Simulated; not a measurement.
Job for the program: R-BHLYP/def2-TZVPPD on ClF (SMILES FCl). Files ending in .json are basis or fitting sets from the Basis Set Exchange.

Input:
```yaml
crystal:
  periodic: [false, false, false]
  atoms:
    - {symbol: F, position_ang: [0.38844905, -0.50245877, 3.96601233]}
    - {symbol: Cl, position_ang: [0.08508484, -0.09257964, 2.37571159]}
basis:
  gaussian:
    orbitals: def2-TZVPPD.json
hamiltonian:
  xc: {name: BHLYP}
scf: {lower_state_search: off}
```

The log:

```
WARN dft: RAYON_NUM_THREADS=2 ignored (pool sized by the plan → 2); use --threads N
Functional definition: BHLYP
these checks for a lower state are left out or cut short: stability, starts, cluster_reference, orbital_swaps, neighbouring_geometries, increment
integrals: 0.02 GiB planned
574 factors; their error is unknown
mean field: 0.21 GiB planned
mean field evaluation 1: about -15236.9086 eV, gradient 2.2e1 eV
mean field evaluation 2: about -15236.5193 eV, gradient 2.7e1 eV
mean field evaluation 4: about -15237.5968 eV, gradient 6.6e-1 eV
mean field evaluation 8: about -15237.6904 eV, gradient 2.0e-1 eV
mean field evaluation 16: about -15237.6904 eV, gradient 2.5e-6 eV
mean field -15237.69042158 eV, -559.9747945154 hartree, gradient 2.5e-6 eV, S^2 0.000000; 0 other end points of the search recorded, 0 dependent functions left out
reference -15237.69055860 eV, -559.9747995511 hartree; 13, 13 occupied and 78, 78 virtual orbitals, 574 factors
Total energy: -15237.69055860 eV, -559.9747995511 hartree
Checks for a lower state left out: stability, starts, cluster_reference, orbital_swaps, neighbouring_geometries, increment
```

The run converged.

Cost: around 0.5 core-seconds (rough).
